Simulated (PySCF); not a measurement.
Donors bound to In(Cl)3. Gas-phase values, no solvent. One relaxed conformer stands for each flexible species; it need not be the lowest. Strings in code marks are SMILES.

B3LYP has the VWN-RPA correlation part, as in Gaussian. Delta-SCF ions had no search for a lower state. 

A: free base CH3CN (`CC#N`)
B: adduct with CH3OH
C: free base CH3OH (`CO`)
D: adduct with pyridine ([In(Cl)3(pyridine)])
E: free base N(CH3)3
F: adduct with N(CH3)3

Problem. Put the candidates in order of vertical ionisation energy (Delta-SCF), lowest first, for PySCF 2.14.0 with B3LYP-D3(BJ)/def2-TZVP // B3LYP-D3(BJ)/def2-SVP.

Solution. E (8.29 eV), D (10.00 eV), F (10.29 eV), B (10.61 eV), C (10.86 eV), A (12.20 eV)
